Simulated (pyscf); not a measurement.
PySCF, gas phase, ωB97X-D3(BJ)/def2-SVP geometries.

Question: Estimate the classical barrier height and the reaction energy of Cl–Ga(Cl)–SeH + H• -> H₂Se + [Cl–Ga–Cl]• at ωB97M-D3(BJ)/def2-TZVP. The step runs on the doublet surface, breaks Ga–Se and forms H–Se; take the separated reactants as zero.

Answer: ΔE‡ = 3.4 kcal/mol, ΔE = -10.0 kcal/mol. Zero-point energy shifts the barrier by +1.0 kcal/mol. It is a substitution at Se, with an imaginary mode of 506i cm⁻¹. On the product side the descent ends in an adduct with a Ga–Se contact (not fully relaxed), 13.6 kcal/mol under the separated products and 19.8 kcal/mol under the saddle at ωB97X-D3(BJ)/def2-TZVP, a level that makes the reaction clearly less exothermic than ωB97M-D3(BJ) does, so these depths don't combine with the energies above. What is counted as broken (Ga–Se) persists as a longer contact in the product adduct; parting that adduct is a step of its own. This is the saddle that the search found; another between the same sides may lie lower. The angle at the attacked Se is 145°. Elements up to Kr have no core potential and no relativistic terms here.
